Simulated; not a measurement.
Wurtzite ZnSe (metastable phase) was calculated with PBEsol (plane waves, PAW).

Run with plane-wave cutoff 520 eV, 12×12×6 k mesh (along the axes of the cell as run), Fermi–Dirac smearing 0.01 eV, scalar-relativistic PAW data made under PBE.

On both sides of the equilibrium volume: at 21.915 Å³/atom the pressure is 1.37 GPa and the direct gap at Γ 1.365 eV; at 22.809 Å³/atom they are -1.22 GPa and 1.205 eV. The fitted bulk modulus is 64.7 GPa.

Task: Work out the volume deformation potential of this gap and its pressure coefficient, in two ways.

Result: a_V = dE_g/d ln V = (1.205 − 1.365)/ln(22.809/21.915) = -4.00 eV. Since dP = −B d ln V, dE_g/dP = −a_V/B = 62 meV/GPa. Straight from the pressures: (1.365 − 1.205)/(1.37 − (-1.22)) = 62 meV/GPa. At this level and over this range the gap at Γ widens under pressure.

Spin–orbit coupling is not included.

Note: the bulk modulus comes from volumes at which shape and atoms were relaxed.

The program is an electronic-structure code.
